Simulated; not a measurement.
# Structure relaxation of CaH3

Computed with an electronic-structure code, DFT PBE, scalar-relativistic, plane waves, PAW. Cutoff 420 eV, Γ-centred k mesh, Gaussian smearing, no spin polarisation in the final step.

The start puts CaH3 on the Cu3Au (L1_2) structure type (Pm-3m, No. 221), with Ca in place of Au, H in place of Cu, at a guessed volume.

```
CELL_PARAMETERS angstrom
3.56665 0.00000 0.00000
0.00000 3.56665 0.00000
0.00000 0.00000 3.56665
ATOMIC_POSITIONS crystal
Ca 0.00000 0.00000 0.00000
H 0.00000 0.50000 0.50000
H 0.50000 0.00000 0.50000
H 0.50000 0.50000 0.00000
```

Cell and atoms relax at zero pressure; the relaxation can't lower the symmetry of the start. After a coarse first stage the cell is made exact in the group found at 0.06 Å.

Energies over the elements count from the elements' standard structures at the same level (H₂ as a molecule), with no empirical corrections.

(1) Which crystal results?

(2) What are its volume, energy, density and gap?

Results:

(1) It keeps Pm-3m (No. 221). The result has the Cu3Au (L1_2) structure. Conventional cell: a = 3.411 Å. Ca is coordinated by 12 H at 2.41 Å; H has 4 Ca at 2.41 Å and 8 H at 2.41 Å.

```xyz
4
Lattice="3.4113 0.0000 0.0000 0.0000 3.4113 0.0000 0.0000 0.0000 3.4113" Properties=species:S:1:pos:R:3 pbc="T T T"
Ca    0.0000    0.0000    0.0000
H     0.0000    1.7056    1.7056
H     1.7056    0.0000    1.7056
H     1.7056    1.7056    0.0000
```

(2) The volume per atom is 9.92 Å³. The density is 1.80 g/cm³. The energy over the elements is 0.14 eV/atom and the gap on the 14×14×14 mesh is 0 eV (a metal).

The final run used a 14×14×14 mesh on its 4-atom cell and 0.10 eV smearing. The k mesh leaves about 4 meV/atom of noise in metals. A later test with randomly moved atoms lowered the energy by 338 meV/atom on a coarse mesh, so it isn't stable against such moves and is likely a saddle point held by symmetry. The steps took of the order of 13 core-seconds in all.

Cost: 6 runs of about 9.9 core-minutes in all, on Arm Neoverse V2 (shared hosts).